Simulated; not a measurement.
The input, for the program:

```yaml
crystal:
  periodic: [false, false, false]
  atoms:
    - {symbol: C, position_ang: [0.000000, 0.380366, 5.578007]}
    - {symbol: Si, position_ang: [0.000000, -0.350165, 2.378460]}
    - {symbol: Ge, position_ang: [0.000000, 0.040037, -1.850536]}
    - {symbol: H, position_ang: [0.000000, 2.339294, 0.621946]}
basis:
  gaussian: {orbitals: STO-3G}
magnetization: {spin_polarized: false, initial_magnetization: 5}
correlation: {method: fic_nevpt4_sd, electrons: valence, active_space: {window: {electrons: 7, orbitals: 8}, states: [{multiplicity: 6, weights: [1, 1, 1, 0.5]}]}}
```

```sh
$ dft run in.yaml --threads 1 --pin off --events-out ev --progress --plain --max-ram 2393MiB
```

How does this run end?

Converged. The input was made wrong on purpose (coordinates in the wrong unit), so the run isn't a sound calculation of what was asked.
```
422 factors; integrals over basis functions are off by at most 3.7e-8 eV
mean field evaluation 1: about -64606.4034 eV, gradient 1.4e1 eV
mean field evaluation 2: about -64606.4111 eV, gradient 1.4e1 eV
mean field evaluation 4: about -64588.7796 eV, gradient 1.9e1 eV
mean field evaluation 8: about -64618.4923 eV, gradient 2.5e0 eV
mean field evaluation 16: about -64618.5434 eV, gradient 3.0e-2 eV
mean field evaluation 32: about -64618.8407 eV, gradient 3.2e-1 eV
mean field evaluation 64: about -64618.7351 eV, gradient 9.7e-7 eV
mean field evaluation 96: about -64618.7539 eV, gradient 1.3e-2 eV
mean field evaluation 128: about -64618.7963 eV, gradient 5.7e-1 eV
mean field evaluation 160: about -64618.7134 eV, gradient 2.0e-1 eV
mean field evaluation 192: about -64618.7168 eV, gradient 1.9e-2 eV
mean field evaluation 224: about -64618.5164 eV, gradient 6.7e-2 eV
mean field evaluation 256: about -64605.6649 eV, gradient 1.4e1 eV
mean field evaluation 288: about -64616.7672 eV, gradient 2.3e-2 eV
mean field -64618.84313308 eV, -2374.6986849155 hartree, gradient 1.1e-6 eV, S^2 8.750000; 23 other end points of the search recorded, 0 dependent functions left out
reference -64618.84313308 eV, -2374.6986849155 hartree; 29, 24 occupied and 4, 9 virtual orbitals, 422 factors
state -64620.95557603 eV, -2374.7763157621 hartree
state -64620.91167115 eV, -2374.7747022876 hartree
state -64620.90834832 eV, -2374.7745801760 hartree
state -64620.81848060 eV, -2374.7712775980 hartree
state -64620.95557603 eV, -2374.7763157621 hartree; corrected -64622.07411940 eV, -2374.8174214728 hartree
state -64620.91167115 eV, -2374.7747022876 hartree; corrected -64622.02980849 eV, -2374.8157930769 hartree
state -64620.90834832 eV, -2374.7745801760 hartree; corrected -64622.02675783 eV, -2374.8156809673 hartree
state -64620.81848060 eV, -2374.7712775980 hartree; corrected -64621.93261721 eV, -2374.8122213634 hartree
state -64619.35639625 eV, -2374.7175469893 hartree
state -64619.26292459 eV, -2374.7141119691 hartree
state -64619.24384496 eV, -2374.7134108056 hartree
state -64619.01421420 eV, -2374.7049720310 hartree
state -64619.35639625 eV, -2374.7175469893 hartree; corrected -64620.41980682 eV, -2374.7566266068 hartree
state -64619.26292459 eV, -2374.7141119691 hartree; corrected -64620.33328709 eV, -2374.7534470655 hartree
state -64619.24384496 eV, -2374.7134108056 hartree; corrected -64620.31401776 eV, -2374.7527389308 hartree
state -64619.01421420 eV, -2374.7049720310 hartree; corrected -64620.07066186 eV, -2374.7437957664 hartree
state -64620.95557603 eV, -2374.7763157621 hartree; corrected -64622.07411940 eV, -2374.8174214728 hartree
state -64620.91167115 eV, -2374.7747022876 hartree; corrected -64622.02980849 eV, -2374.8157930769 hartree
state -64620.90834832 eV, -2374.7745801760 hartree; corrected -64622.02675783 eV, -2374.8156809673 hartree
state -64620.81848060 eV, -2374.7712775980 hartree; corrected -64621.93261721 eV, -2374.8122213634 hartree
state -64620.95143180 eV, -2374.7761634644 hartree
state -64620.90987681 eV, -2374.7746363468 hartree
state -64620.84212537 eV, -2374.7721465275 hartree
state -64620.81922585 eV, -2374.7713049854 hartree
state -64620.95143180 eV, -2374.7761634644 hartree; corrected -64622.06911549 eV, -2374.8172375825 hartree
state -64620.90987681 eV, -2374.7746363468 hartree; corrected -64622.02532313 eV, -2374.8156282432 hartree
state -64620.84212537 eV, -2374.7721465275 hartree; corrected -64621.95628821 eV, -2374.8130912566 hartree
state -64620.81922585 eV, -2374.7713049854 hartree; corrected -64621.93280118 eV, -2374.8122281242 hartree
state -64620.95557603 eV, -2374.7763157621 hartree; corrected -64622.07411940 eV, -2374.8174214728 hartree
state -64620.91167115 eV, -2374.7747022876 hartree; corrected -64622.02980849 eV, -2374.8157930769 hartree
state -64620.90834832 eV, -2374.7745801760 hartree; corrected -64622.02675783 eV, -2374.8156809673 hartree
state -64620.81848060 eV, -2374.7712775980 hartree; corrected -64621.93261721 eV, -2374.8122213634 hartree
Total energy: -64622.02771266 eV, -2374.8157160568 hartree
```
The total printed last is the weighted mean of the 4 states, 0.046 eV above the lowest of them, and is no single state's energy.

Cost: the run behind this (4 atoms in its input) took 44 s (wall time) on one thread of Arm Neoverse V1. The host was shared, so the time is rough. The program was a development build.
